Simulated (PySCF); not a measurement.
Free Lewis bases, each computed alone, without the Lewis acid GaF3 to which they can bind. All species are isolated molecules in the gas phase. One relaxed conformer stands for each flexible species; it need not be the lowest. Strings in code marks are SMILES.

Quantity: vertical ionisation energy (energy after one electron is removed minus that of the parent at the parent's geometry), in eV.

Level 1: PBE-D3(BJ)/def2-TZVP // PBE-D3(BJ)/def2-SVP (PySCF)
Level 2: PBE/6-31G* // PBE-D3(BJ)/def2-SVP (PySCF)
Level 3: minus the HOMO energy of B3LYP/6-31G* // PBE-D3(BJ)/def2-SVP (PySCF)
Level 4: minus the HOMO energy of SVWN5/6-31G* // PBE-D3(BJ)/def2-SVP (PySCF)

```tsv
species	level 2	level 3	level 4
`COC`	9.55	6.89	5.54
`O`	12.30	7.90	6.24
`CC#N`	11.88	8.81	7.83
`N`	10.80	7.00	5.57
`CO`	10.39	7.22	5.74
`CN(C)C`	7.99	5.62	4.47
```

Question: What does level 1 give for each, and how far do the other levels lie from it on average?

Answer: 
- `COC`: 9.72
- `O`: 12.65
- `CC#N`: 12.00
- `N`: 11.04
- `CO`: 10.62
- `CN(C)C`: 8.16
Mean absolute difference from level 1, which has limits of its own, over these rows (drawn at random from the members that have all these levels): level 2 0.215 eV, level 3 3.46 eV, level 4 4.80 eV.
